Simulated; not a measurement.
HLi, charge -1, doublet, at the geometry of the source list (a state made from the parent by changing its charge; the spin is typed, not shown lowest) (a gas-phase anion, which may not be bound at this level), atoms displaced at random by about 0.03 Å a coordinate; B3LYP/cc-pVDZ, gradient run with an electronic-structure code.

Input for the program:
Input:
```yaml
crystal:
  periodic: [false, false, false]
  atoms:
    - {symbol: Li, position_ang: [0.40798774, 0.06170919, -0.52708429]}
    - {symbol: H, position_ang: [-0.43692770, -0.12564195, 0.55534011]}
basis:
  gaussian:
    orbitals: cc-pVDZ
hamiltonian:
  xc: b3lyp
total_charge: -1
magnetization: {spin_polarized: true, initial_magnetization: 1}
output: {forces: true}
```

What the program printed (banner, timings and long lists left out):

```
Functional definition: B3LYP
172 factors; integrals over basis functions are off by at most 8.8e-4 eV
mean field evaluation 1: about -219.8024 eV, gradient 1.4e0 eV
mean field evaluation 2: about -219.8824 eV, gradient 4.6e-1 eV
mean field evaluation 4: about -219.8952 eV, gradient 2.1e-1 eV
mean field evaluation 8: about -219.8967 eV, gradient 2.3e-3 eV
mean field evaluation 16: about -218.9850 eV, gradient 4.6e-2 eV
mean field -219.89669621 eV, -8.0810545345 hartree, gradient 3.1e-5 eV, S^2 0.750440; 5 other end points of the search recorded, 0 dependent functions left out
the calculation of the forces begins
reference -219.89686382 eV, -8.0810606941 hartree; 3, 2 occupied and 16, 17 virtual orbitals, 172 factors
Total energy: -219.89686382 eV, -8.0810606941 hartree
Atom 0 at     0.407988     0.061709    -0.527084 Å, force     1.474271     0.326904    -1.888695 eV/Å
Atom 1 at    -0.436928    -0.125642     0.555340 Å, force    -1.474271    -0.326904     1.888695 eV/Å
Dipole moment:    -0.382772    -0.084876     0.490371 e Å
```
